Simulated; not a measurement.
# CH₆OSi: a torsion, relaxed point by point, part 3 of 3

Wanted for CH₆OSi: a torsion, relaxed point by point.

Gaussian bases. The steps go on from the part before.

**25. Turn 60°, B2PLYP/def2-TZVPP**

Input file input.yaml:

```yaml
crystal:
  periodic: [false, false, false]
  atoms:
    - { symbol: C, position_ang: [1.65547328, 0.17204394, 0.27866224] }
    - { symbol: O, position_ang: [0.48189641, 0.33820672, -0.48367964] }
    - { symbol: Si, position_ang: [-0.98975206, -0.18860301, 0.01392611] }
    - { symbol: H, position_ang: [2.3839732, -0.40795487, -0.29396481] }
    - { symbol: H, position_ang: [2.0865871, 1.15089758, 0.50456075] }
    - { symbol: H, position_ang: [1.47368142, -0.34866588, 1.22697137] }
    - { symbol: H, position_ang: [-0.98588094, -1.66226109, 0.23540576] }
    - { symbol: H, position_ang: [-1.9465097, 0.16687196, -1.0587753] }
    - { symbol: H, position_ang: [-1.38822264, 0.45910184, 1.29552067] }
basis:
  gaussian: { orbitals: def2-TZVPP }
hamiltonian:
  xc: { name: B2PLYP }
```

Run with:

```
$ dft run input.yaml --threads 4 --pin off --max-ram 10240MiB --backend cpu --events-out ev --progress --plain --runs-dir out
```

The log of the run (excerpt; [...] marks lines left out):

```text
Warning: RAYON_NUM_THREADS=4 ignored (pool sized by the plan → 4); use --threads N
[...]
Functional definition: B2PLYP
[...]
1086 factors; integrals over basis functions are off by at most 1.0e-3 eV
[...]
mean field -11051.06104063 eV, -406.1190025649 hartree, gradient 7.7e-6 eV, S^2 0.000000; 0 other end points of the search recorded, 0 dependent functions left out
7 core orbitals not correlated: weight in the atoms' cores, before any rotation towards them, 1.000 or more for the frozen orbitals, at most 0.000 for the correlated occupied ones
reference -11051.06120387 eV, -406.1190085640 hartree; 10, 10 occupied and 171, 171 virtual orbitals, 1086 factors
second order -17.85266936 eV of doubles, -0.00000000 eV of singles
Total energy: -11055.88142460 eV, -406.2961484084 hartree
```

Run time: 1.7 s. Hardware: 4 threads of Intel Xeon Platinum 8488C (Sapphire Rapids), shared host; peak memory 0.36 GiB.

**26. Turn 80°, B2PLYP/def2-TZVPP**

Input file input.yaml:

```yaml
crystal:
  periodic: [false, false, false]
  atoms:
    - { symbol: C, position_ang: [1.65657095, 0.16543679, 0.27569495] }
    - { symbol: O, position_ang: [0.47377501, 0.3855072, -0.45713905] }
    - { symbol: Si, position_ang: [-0.99330206, -0.16945975, 0.02403907] }
    - { symbol: H, position_ang: [2.47060307, -0.03999115, -0.4228899] }
    - { symbol: H, position_ang: [1.91154543, 1.05099778, 0.86572785] }
    - { symbol: H, position_ang: [1.57105988, -0.69129274, 0.95589051] }
    - { symbol: H, position_ang: [-0.92857918, -1.63128965, 0.30670031] }
    - { symbol: H, position_ang: [-1.93254617, 0.10574686, -1.08713233] }
    - { symbol: H, position_ang: [-1.46060659, 0.51269463, 1.2638309] }
basis:
  gaussian: { orbitals: def2-TZVPP }
hamiltonian:
  xc: { name: B2PLYP }
```

Run with:

```
$ dft run input.yaml --threads 4 --pin off --max-ram 10240MiB --backend cpu --events-out ev --progress --plain --runs-dir out
```

The log of the run (excerpt; [...] marks lines left out):

```text
Warning: RAYON_NUM_THREADS=4 ignored (pool sized by the plan → 4); use --threads N
[...]
[... 1 set-up line as earlier in the session ...]
[...]
1086 factors; integrals over basis functions are off by at most 8.4e-4 eV
[...]
mean field -11051.06864692 eV, -406.1192820909 hartree, gradient 8.0e-6 eV, S^2 0.000000; 0 other end points of the search recorded, 0 dependent functions left out
7 core orbitals not correlated: weight in the atoms' cores, before any rotation towards them, 1.000 or more for the frozen orbitals, at most 0.000 for the correlated occupied ones
reference -11051.06881073 eV, -406.1192881109 hartree; 10, 10 occupied and 171, 171 virtual orbitals, 1086 factors
second order -17.85636738 eV of doubles, -0.00000000 eV of singles
Total energy: -11055.89002992 eV, -406.2964646483 hartree
```

Wall time 2.3 s (4 threads of Intel Xeon Platinum 8488C (Sapphire Rapids), shared host); peak memory 0.35 GiB.

**27. Turn 100°, B2PLYP/def2-TZVPP**

Input file input.yaml:

```yaml
crystal:
  periodic: [false, false, false]
  atoms:
    - { symbol: C, position_ang: [1.65238547, 0.17033516, 0.27967617] }
    - { symbol: O, position_ang: [0.47803764, 0.37066048, -0.47143283] }
    - { symbol: Si, position_ang: [-0.98994868, -0.17580902, 0.01971778] }
    - { symbol: H, position_ang: [2.51093085, 0.30248009, -0.38114597] }
    - { symbol: H, position_ang: [1.72462666, 0.89343303, 1.0993389] }
    - { symbol: H, position_ang: [1.69937696, -0.84109439, 0.70224359] }
    - { symbol: H, position_ang: [-0.93738004, -1.64162366, 0.28408779] }
    - { symbol: H, position_ang: [-1.93844653, 0.12184969, -1.0775088] }
    - { symbol: H, position_ang: [-1.43122839, 0.49875597, 1.27320868] }
basis:
  gaussian: { orbitals: def2-TZVPP }
hamiltonian:
  xc: { name: B2PLYP }
```

Run with:

```
$ dft run input.yaml --threads 4 --pin off --max-ram 10240MiB --backend cpu --events-out ev --progress --plain --runs-dir out
```

The log of the run (excerpt; [...] marks lines left out):

```text
Warning: RAYON_NUM_THREADS=4 ignored (pool sized by the plan → 4); use --threads N
[...]
[... 1 set-up line as earlier in the session ...]
[...]
1086 factors; integrals over basis functions are off by at most 1.0e-3 eV
[...]
mean field -11051.08003267 eV, -406.1197005096 hartree, gradient 7.2e-6 eV, S^2 0.000000; 0 other end points of the search recorded, 0 dependent functions left out
7 core orbitals not correlated: weight in the atoms' cores, before any rotation towards them, 1.000 or more for the frozen orbitals, at most 0.000 for the correlated occupied ones
reference -11051.08019681 eV, -406.1197065415 hartree; 10, 10 occupied and 171, 171 virtual orbitals, 1086 factors
second order -17.86040406 eV of doubles, -0.00000000 eV of singles
Total energy: -11055.90250590 eV, -406.2969231321 hartree
```

Run time: 2.2 s. Hardware: 4 threads of Intel Xeon Platinum 8488C (Sapphire Rapids), shared host; peak memory 0.35 GiB.

**28. Turn 0°, CCSD(T)/cc-pV(T+d)Z**

Input file input.yaml:

```yaml
crystal:
  periodic: [false, false, false]
  atoms:
    - { symbol: C, position_ang: [1.65297306, 0.16291071, 0.27371904] }
    - { symbol: O, position_ang: [0.48431339, 0.33922607, -0.49197254] }
    - { symbol: Si, position_ang: [-0.98628085, -0.18739957, 0.01419977] }
    - { symbol: H, position_ang: [1.8636767, -0.8990434, 0.44722552] }
    - { symbol: H, position_ang: [2.49058819, 0.59592161, -0.27544003] }
    - { symbol: H, position_ang: [1.57730559, 0.66641584, 1.2448038] }
    - { symbol: H, position_ang: [-0.979278, -1.66290066, 0.22413411] }
    - { symbol: H, position_ang: [-1.95171424, 0.17684227, -1.04746619] }
    - { symbol: H, position_ang: [-1.36665384, 0.45628713, 1.30346652] }
basis:
  gaussian: { orbitals: "cc-pV(T+d)Z.json" }
correlation:
  method: ccsd_t
```

Run with:

```
$ dft run input.yaml --threads 4 --pin off --max-ram 10240MiB --backend cpu --events-out ev --progress --plain --runs-dir out
```

The log of the run (excerpt; [...] marks lines left out):

```text
Warning: RAYON_NUM_THREADS=4 ignored (pool sized by the plan → 4); use --threads N
[...]
Functional definition: HF
[...]
1044 factors; integrals over basis functions are off by at most 1.1e-3 eV
[...]
mean field -11027.21699096 eV, -405.2427499016 hartree, gradient 1.7e-6 eV, S^2 0.000000; 0 other end points of the search recorded, 0 dependent functions left out
7 core orbitals not correlated: weight in the atoms' cores, before any rotation towards them, 1.000 or more for the frozen orbitals, at most 0.000 for the correlated occupied ones
reference -11027.21699096 eV, -405.2427499016 hartree; 10, 10 occupied and 166, 166 virtual orbitals, 1044 factors
second order -14.83010531 eV of doubles, -0.00000000 eV of singles
cycle   1  -15.33309323 eV  change   -5.0e-1 eV  update   8.3e-2
[...]
cycle   9  -15.82182988 eV  change   -1.1e-5 eV  update   1.2e-5
perturbative correction -0.52992959 eV, -0.0194745533 hartree
Total energy: -11043.56875043 eV, -405.8436659786 hartree
```

Wall time 13 s (4 threads of Intel Xeon Platinum 8488C (Sapphire Rapids), shared host); peak memory 1.8 GiB.

**29. Turn 20°, CCSD(T)/cc-pV(T+d)Z**

Input file input.yaml:

```yaml
crystal:
  periodic: [false, false, false]
  atoms:
    - { symbol: C, position_ang: [1.6524828, 0.17286537, 0.27975311] }
    - { symbol: O, position_ang: [0.49011449, 0.30366997, -0.50452244] }
    - { symbol: Si, position_ang: [-0.98517659, -0.20264858, 0.00717059] }
    - { symbol: H, position_ang: [2.05987631, -0.84185442, 0.21278889] }
    - { symbol: H, position_ang: [2.40236906, 0.87061105, -0.0975412] }
    - { symbol: H, position_ang: [1.46425099, 0.406943, 1.33475156] }
    - { symbol: H, position_ang: [-1.0250428, -1.68254107, 0.17848115] }
    - { symbol: H, position_ang: [-1.95602689, 0.21383454, -1.03021371] }
    - { symbol: H, position_ang: [-1.32135986, 0.41816193, 1.31973897] }
basis:
  gaussian: { orbitals: "cc-pV(T+d)Z.json" }
correlation:
  method: ccsd_t
```

Run with:

```
$ dft run input.yaml --threads 4 --pin off --max-ram 10240MiB --backend cpu --events-out ev --progress --plain --runs-dir out
```

The log of the run (excerpt; [...] marks lines left out):

```text
Warning: RAYON_NUM_THREADS=4 ignored (pool sized by the plan → 4); use --threads N
[...]
[... 1 set-up line as earlier in the session ...]
[...]
1043 factors; integrals over basis functions are off by at most 1.2e-3 eV
[...]
mean field -11027.21238395 eV, -405.2425805973 hartree, gradient 1.7e-6 eV, S^2 0.000000; 0 other end points of the search recorded, 0 dependent functions left out
7 core orbitals not correlated: weight in the atoms' cores, before any rotation towards them, 1.000 or more for the frozen orbitals, at most 0.000 for the correlated occupied ones
reference -11027.21238395 eV, -405.2425805973 hartree; 10, 10 occupied and 166, 166 virtual orbitals, 1043 factors
second order -14.82954244 eV of doubles, -0.00000000 eV of singles
cycle   1  -15.33298560 eV  change   -5.0e-1 eV  update   8.3e-2
[...]
cycle   9  -15.82156918 eV  change   -1.1e-5 eV  update   1.2e-5
perturbative correction -0.52984396 eV, -0.0194714063 hartree
Total energy: -11043.56379710 eV, -405.8434839469 hartree
```

It took 13 s on 4 threads of Intel Xeon Platinum 8488C (Sapphire Rapids), shared host; peak memory 1.8 GiB.

**30. Turn 40°, CCSD(T)/cc-pV(T+d)Z**

Input file input.yaml:

```yaml
crystal:
  periodic: [false, false, false]
  atoms:
    - { symbol: C, position_ang: [1.65403611, 0.17949873, 0.28320143] }
    - { symbol: O, position_ang: [0.49228639, 0.28431244, -0.50645582] }
    - { symbol: Si, position_ang: [-0.98634561, -0.21007385, 0.00436915] }
    - { symbol: H, position_ang: [2.24664839, -0.68755482, -0.02441447] }
    - { symbol: H, position_ang: [2.25838922, 1.07821038, 0.14043093] }
    - { symbol: H, position_ang: [1.42657933, 0.08705814, 1.35231266] }
    - { symbol: H, position_ang: [-1.04934421, -1.69098268, 0.15836629] }
    - { symbol: H, position_ang: [-1.95597155, 0.23101271, -1.02416959] }
    - { symbol: H, position_ang: [-1.30971845, 0.39829791, 1.32586073] }
basis:
  gaussian: { orbitals: "cc-pV(T+d)Z.json" }
correlation:
  method: ccsd_t
```

Run with:

```
$ dft run input.yaml --threads 4 --pin off --max-ram 10240MiB --backend cpu --events-out ev --progress --plain --runs-dir out
```

The log of the run (excerpt; [...] marks lines left out):

```text
Warning: RAYON_NUM_THREADS=4 ignored (pool sized by the plan → 4); use --threads N
[...]
[... 1 set-up line as earlier in the session ...]
[...]
1043 factors; integrals over basis functions are off by at most 1.0e-3 eV
[...]
mean field -11027.20213744 eV, -405.2422040450 hartree, gradient 1.7e-6 eV, S^2 0.000000; 0 other end points of the search recorded, 0 dependent functions left out
7 core orbitals not correlated: weight in the atoms' cores, before any rotation towards them, 1.000 or more for the frozen orbitals, at most 0.000 for the correlated occupied ones
reference -11027.20213744 eV, -405.2422040450 hartree; 10, 10 occupied and 166, 166 virtual orbitals, 1043 factors
second order -14.82731940 eV of doubles, -0.00000000 eV of singles
cycle   1  -15.33201069 eV  change   -5.0e-1 eV  update   8.3e-2
[...]
cycle   9  -15.82023836 eV  change   -1.0e-5 eV  update   1.2e-5
perturbative correction -0.52949692 eV, -0.0194586529 hartree
Total energy: -11043.55187272 eV, -405.8430457342 hartree
```

Run time: 13 s. Hardware: 4 threads of Intel Xeon Platinum 8488C (Sapphire Rapids), shared host; peak memory 1.8 GiB.

**31. Turn 60°, CCSD(T)/cc-pV(T+d)Z**

Input file input.yaml:

```yaml
crystal:
  periodic: [false, false, false]
  atoms:
    - { symbol: C, position_ang: [1.65547328, 0.17204394, 0.27866224] }
    - { symbol: O, position_ang: [0.48189641, 0.33820672, -0.48367964] }
    - { symbol: Si, position_ang: [-0.98975206, -0.18860301, 0.01392611] }
    - { symbol: H, position_ang: [2.3839732, -0.40795487, -0.29396481] }
    - { symbol: H, position_ang: [2.0865871, 1.15089758, 0.50456075] }
    - { symbol: H, position_ang: [1.47368142, -0.34866588, 1.22697137] }
    - { symbol: H, position_ang: [-0.98588094, -1.66226109, 0.23540576] }
    - { symbol: H, position_ang: [-1.9465097, 0.16687196, -1.0587753] }
    - { symbol: H, position_ang: [-1.38822264, 0.45910184, 1.29552067] }
basis:
  gaussian: { orbitals: "cc-pV(T+d)Z.json" }
correlation:
  method: ccsd_t
```

Run with:

```
$ dft run input.yaml --threads 4 --pin off --max-ram 10240MiB --backend cpu --events-out ev --progress --plain --runs-dir out
```

The log of the run (excerpt; [...] marks lines left out):

```text
Warning: RAYON_NUM_THREADS=4 ignored (pool sized by the plan → 4); use --threads N
[...]
[... 1 set-up line as earlier in the session ...]
[...]
1042 factors; integrals over basis functions are off by at most 1.0e-3 eV
[...]
mean field -11027.19619364 eV, -405.2419856144 hartree, gradient 1.7e-6 eV, S^2 0.000000; 0 other end points of the search recorded, 0 dependent functions left out
7 core orbitals not correlated: weight in the atoms' cores, before any rotation towards them, 1.000 or more for the frozen orbitals, at most 0.000 for the correlated occupied ones
reference -11027.19619364 eV, -405.2419856144 hartree; 10, 10 occupied and 166, 166 virtual orbitals, 1042 factors
second order -14.82556987 eV of doubles, -0.00000000 eV of singles
cycle   1  -15.33115255 eV  change   -5.1e-1 eV  update   8.3e-2
[...]
cycle   9  -15.81920133 eV  change   -1.0e-5 eV  update   1.2e-5
perturbative correction -0.52922927 eV, -0.0194488171 hartree
Total energy: -11043.54462425 eV, -405.8427793578 hartree
```

It took 13 s on 4 threads of Intel Xeon Platinum 8488C (Sapphire Rapids), shared host; peak memory 1.8 GiB.

**32. Turn 80°, CCSD(T)/cc-pV(T+d)Z**

Input file input.yaml:

```yaml
crystal:
  periodic: [false, false, false]
  atoms:
    - { symbol: C, position_ang: [1.65657095, 0.16543679, 0.27569495] }
    - { symbol: O, position_ang: [0.47377501, 0.3855072, -0.45713905] }
    - { symbol: Si, position_ang: [-0.99330206, -0.16945975, 0.02403907] }
    - { symbol: H, position_ang: [2.47060307, -0.03999115, -0.4228899] }
    - { symbol: H, position_ang: [1.91154543, 1.05099778, 0.86572785] }
    - { symbol: H, position_ang: [1.57105988, -0.69129274, 0.95589051] }
    - { symbol: H, position_ang: [-0.92857918, -1.63128965, 0.30670031] }
    - { symbol: H, position_ang: [-1.93254617, 0.10574686, -1.08713233] }
    - { symbol: H, position_ang: [-1.46060659, 0.51269463, 1.2638309] }
basis:
  gaussian: { orbitals: "cc-pV(T+d)Z.json" }
correlation:
  method: ccsd_t
```

Run with:

```
$ dft run input.yaml --threads 4 --pin off --max-ram 10240MiB --backend cpu --events-out ev --progress --plain --runs-dir out
```

The log of the run (excerpt; [...] marks lines left out):

```text
Warning: RAYON_NUM_THREADS=4 ignored (pool sized by the plan → 4); use --threads N
[...]
[... 1 set-up line as earlier in the session ...]
[...]
1043 factors; integrals over basis functions are off by at most 8.9e-4 eV
[...]
mean field -11027.20236877 eV, -405.2422125460 hartree, gradient 1.7e-6 eV, S^2 0.000000; 0 other end points of the search recorded, 0 dependent functions left out
7 core orbitals not correlated: weight in the atoms' cores, before any rotation towards them, 1.000 or more for the frozen orbitals, at most 0.000 for the correlated occupied ones
reference -11027.20236877 eV, -405.2422125460 hartree; 10, 10 occupied and 166, 166 virtual orbitals, 1043 factors
second order -14.82761360 eV of doubles, -0.00000000 eV of singles
cycle   1  -15.33224042 eV  change   -5.0e-1 eV  update   8.3e-2
[...]
cycle   9  -15.82048900 eV  change   -1.1e-5 eV  update   1.2e-5
perturbative correction -0.52955594 eV, -0.0194608219 hartree
Total energy: -11043.55241371 eV, -405.8430656152 hartree
```

Run time: 12 s. Hardware: 4 threads of Intel Xeon Platinum 8488C (Sapphire Rapids), shared host; peak memory 1.8 GiB.

**33. Turn 100°, CCSD(T)/cc-pV(T+d)Z**

Input file input.yaml:

```yaml
crystal:
  periodic: [false, false, false]
  atoms:
    - { symbol: C, position_ang: [1.65238547, 0.17033516, 0.27967617] }
    - { symbol: O, position_ang: [0.47803764, 0.37066048, -0.47143283] }
    - { symbol: Si, position_ang: [-0.98994868, -0.17580902, 0.01971778] }
    - { symbol: H, position_ang: [2.51093085, 0.30248009, -0.38114597] }
    - { symbol: H, position_ang: [1.72462666, 0.89343303, 1.0993389] }
    - { symbol: H, position_ang: [1.69937696, -0.84109439, 0.70224359] }
    - { symbol: H, position_ang: [-0.93738004, -1.64162366, 0.28408779] }
    - { symbol: H, position_ang: [-1.93844653, 0.12184969, -1.0775088] }
    - { symbol: H, position_ang: [-1.43122839, 0.49875597, 1.27320868] }
basis:
  gaussian: { orbitals: "cc-pV(T+d)Z.json" }
correlation:
  method: ccsd_t
```

Run with:

```
$ dft run input.yaml --threads 4 --pin off --max-ram 10240MiB --backend cpu --events-out ev --progress --plain --runs-dir out
```

The log of the run (excerpt; [...] marks lines left out):

```text
Warning: RAYON_NUM_THREADS=4 ignored (pool sized by the plan → 4); use --threads N
[...]
[... 1 set-up line as earlier in the session ...]
[...]
1043 factors; integrals over basis functions are off by at most 1.1e-3 eV
[...]
mean field -11027.21259941 eV, -405.2425885150 hartree, gradient 1.7e-6 eV, S^2 0.000000; 0 other end points of the search recorded, 0 dependent functions left out
7 core orbitals not correlated: weight in the atoms' cores, before any rotation towards them, 1.000 or more for the frozen orbitals, at most 0.000 for the correlated occupied ones
reference -11027.21259941 eV, -405.2425885150 hartree; 10, 10 occupied and 166, 166 virtual orbitals, 1043 factors
second order -14.82972006 eV of doubles, -0.00000000 eV of singles
cycle   1  -15.33311802 eV  change   -5.0e-1 eV  update   8.3e-2
[...]
cycle   9  -15.82171766 eV  change   -1.1e-5 eV  update   1.2e-5
perturbative correction -0.52987763 eV, -0.0194726437 hartree
Total energy: -11043.56419469 eV, -405.8434985582 hartree
```

Run time: 13 s. Hardware: 4 threads of Intel Xeon Platinum 8488C (Sapphire Rapids), shared host; peak memory 1.8 GiB.

**34. The levels compared**

| level | C1–O2 (Å) | O2–Si3 (Å) | rotational constants (MHz) | dipole (D) | CPU time |
| --- | --- | --- | --- | --- | --- |
| PBE0-D4/def2-TZVPP | 1.4080 | 1.6418 | 33722, 5659.8, 5306.2 | 1.10 | 53 s |

Constants are for the commonest isotopes at the equilibrium geometry; times are CPU times of the relaxations.

**35. All points**

Energy above each level's lowest point, in kJ/mol:

| turn (°) | PBE0-D4/def2-TZVP | wB97M-V/def2-TZVPP | PBE-D4/def2-TZVPP | B2PLYP/def2-TZVPP | CCSD(T)/cc-pV(T+d)Z |
| --- | --- | --- | --- | --- | --- |
| 0 | 0.00 | 0.00 | 0.00 | 0.00 | 0.00 |
| 20 | 0.49 | 0.52 | 0.53 | 0.51 | 0.48 |
| 40 | 1.67 | 1.75 | 1.82 | 1.72 | 1.63 |
| 60 | 2.46 | 2.55 | 2.68 | 2.51 | 2.33 |
| 80 | 1.63 | 1.70 | 1.77 | 1.68 | 1.58 |
| 100 | 0.45 | 0.48 | 0.49 | 0.47 | 0.44 |

**36. Results**

The summary covers parts 1 to 3.

| quantity | value |
| --- | --- |
| C1–O2 at PBE0-D4/def2-TZVPP | 1.408 Å |
| O2–Si3 at PBE0-D4/def2-TZVPP | 1.642 Å |
| highest less lowest point, PBE0-D4/def2-TZVP | 2.46 kJ/mol |
| highest less lowest point, wB97M-V/def2-TZVPP | 2.55 kJ/mol |
| highest less lowest point, PBE-D4/def2-TZVPP | 2.68 kJ/mol |
| highest less lowest point, B2PLYP/def2-TZVPP | 2.51 kJ/mol |
| highest less lowest point, CCSD(T)/cc-pV(T+d)Z | 2.33 kJ/mol |

The highest point of the scan lies 2.3 to 2.7 kJ/mol above the lowest, by level. These are electronic energies on the points scanned, without zero-point energy.
